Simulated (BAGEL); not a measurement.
# HOF (hypofluorous acid) at HF/STO-3G (density fitting with cc-pvqz-jkfit)

Aim: the vertical singlet–triplet gap of HOF (hypofluorous acid) at HF/STO-3G (density fitting with cc-pvqz-jkfit), from 2 runs. 

The results are computed with BAGEL 1.2.2.

7 further runs of the same task are left out: 7 set aside as unsound or not needed.

## Step 1: The structure to begin with

The species is HOF (3 atoms), meant as a singlet with charge 0. As SMILES, `OF`. The coordinates come from a PBE0-D4/def2-TZVP relaxation.

Bond lengths: O1–F2 1.406 Å, O1–H3 0.969 Å. Angles: F2–O1–H3 99.1°.

## Step 2: The energy at HF/STO-3G (density fitting with cc-pvqz-jkfit)

Contents of input.json:

```json
{ "bagel" : [

{
  "title" : "molecule",
  "basis" : "sto-3g",
  "df_basis" : "cc-pvqz-jkfit",
  "angstrom" : "true",
  "geometry" : [
    { "atom" : "O", "xyz" : [       0.430590,      -0.210340,       0.216330 ] },
    { "atom" : "F", "xyz" : [      -0.221910,       1.014620,      -0.010980 ] },
    { "atom" : "H", "xyz" : [      -0.208690,      -0.804280,      -0.205350 ] }
  ]
},

{
  "title" : "hf",
  "charge" : 0
},

{
  "title" : "print",
  "file" : "orbitals.molden",
  "orbitals" : "true"
}

]}
```

Command:

```
BAGEL_NUM_THREADS=1 BAGEL input.json > input.out
```

Log:

```text
* using 1 threads per process

  ===============================================================
  ===============================================================

  *** Geometry ***

  { "atom" : "O", "xyz" : [      0.813697,     -0.397485,      0.408804 ] },
  { "atom" : "F", "xyz" : [     -0.419349,      1.917354,     -0.020749 ] },
  { "atom" : "H", "xyz" : [     -0.394367,     -1.519869,     -0.388055 ] },

  Number of auxiliary basis functions:      263

  Since a DF basis is specified, we compute 2- and 3-index integrals:
    o Being stored without compression. Storage requirement is 0.000 GB

  Number of basis functions:       11
  Number of electrons      :       18

    * METHOD: MOLECULE                             0.03

  *** RHF ***

  === Nuclear Repulsion ===
    34.0627011079

      * DIIS with orbital gradients will be used.

  === RHF iteration (sto-3g) ===
      0       -172.34939439          0.02053459           0.00
      1       -172.36760972          0.00531456           0.00
      2       -172.36897377          0.00109644           0.00
      3       -172.36902598          0.00018160           0.00
      4       -172.36902792          0.00006782           0.00
      5       -172.36902836          0.00001620           0.00
      6       -172.36902839          0.00000505           0.00
      7       -172.36902840          0.00000117           0.00
      8       -172.36902840          0.00000014           0.00
      9       -172.36902840          0.00000003           0.00
     10       -172.36902840          0.00000001           0.00
    * SCF iteration converged.

    * Permanent dipole moment:
           (    0.367856,     0.378711,     0.246741) a.u.

    * METHOD: HF                                   0.03

    * METHOD: PRINT                                0.00

  ===============================================================
```

Run time: 0.25 s. Hardware: 1 thread of Arm Neoverse V2, shared host.

## Step 3: The triplet

Contents of input.json:

```json
{ "bagel": [

{
  "title": "molecule",
  "basis": "sto-3g",
  "df_basis": "cc-pvqz-jkfit",
  "angstrom": true,
  "geometry": [
    { "atom": "O", "xyz": [    0.430590,   -0.210340,    0.216330 ] },
    { "atom": "F", "xyz": [   -0.221910,    1.014620,   -0.010980 ] },
    { "atom": "H", "xyz": [   -0.208690,   -0.804280,   -0.205350 ] }
  ]
},
{
  "title": "uhf",
  "nopen": 2
},
{
  "title": "print",
  "file": "orbitals.molden",
  "orbitals": true
}

]}
```

Command:

```
BAGEL_NUM_THREADS=1 BAGEL input.json > input.out
```

Log:

```text
* using 1 threads per process

  ===============================================================
  ===============================================================

  *** Geometry ***

  { "atom" : "O", "xyz" : [      0.813697,     -0.397485,      0.408804 ] },
  { "atom" : "F", "xyz" : [     -0.419349,      1.917354,     -0.020749 ] },
  { "atom" : "H", "xyz" : [     -0.394367,     -1.519869,     -0.388055 ] },

  Number of auxiliary basis functions:      263

  Since a DF basis is specified, we compute 2- and 3-index integrals:
    o Being stored without compression. Storage requirement is 0.000 GB

  Number of basis functions:       11
  Number of electrons      :       18

    * METHOD: MOLECULE                             0.03

  *** Open-shell HF ***

  === Nuclear Repulsion ===
    34.0627011079

      * DIIS with orbital gradients will be used.

  === UHF iteration (sto-3g) ===
      0       -172.14387803          0.03947733           0.00
      1       -172.18122509          0.01587030           0.00
      2       -172.18563020          0.00646186           0.00
      3       -172.18742971          0.00502852           0.00
      4       -172.18916070          0.00493508           0.00
      5       -172.19363529          0.00260868           0.00
      6       -172.19443261          0.00046610           0.00
      7       -172.19439796          0.00098130           0.00
      8       -172.19445685          0.00023429           0.00
      9       -172.19446409          0.00013095           0.00
     10       -172.19446601          0.00001700           0.00
     11       -172.19446610          0.00000343           0.00
     12       -172.19446613          0.00000149           0.00
     13       -172.19446613          0.00000064           0.00
     14       -172.19446613          0.00000016           0.00
     15       -172.19446613          0.00000009           0.00
     16       -172.19446613          0.00000003           0.00
     17       -172.19446613          0.00000001           0.00
    * SCF iteration converged.

    * S^2 (UHF) is 2.0063

    * Permanent dipole moment:
           (    0.171158,     0.744536,     0.177837) a.u.

    * METHOD: UHF                                  0.06

    * METHOD: PRINT                                0.00

  ===============================================================
```

It took 0.26 s on 1 thread of Arm Neoverse V2, shared host.

## Step 4: Summary of results

Level: HF/STO-3G (density fitting with cc-pvqz-jkfit).

| quantity | value |
| --- | --- |
| singlet: total energy | -172.36903 Eh |
| singlet: dipole moment | 1.48 D |
| singlet: HOMO energy | -10.70 eV |
| singlet: LUMO energy | 11.78 eV |
| singlet: HOMO–LUMO gap | 22.47 eV |
| triplet: total energy | -172.19447 Eh |
| triplet: dipole moment | 1.99 D |
| triplet: ⟨S²⟩ | 2.006 |
| vertical energy of the triplet above the singlet | 4.750 eV |

What this shows: At this shape the triplet lies 4.75 eV (110 kcal/mol) above the singlet. In a minimal basis such a difference can be off by several eV, whatever the method.
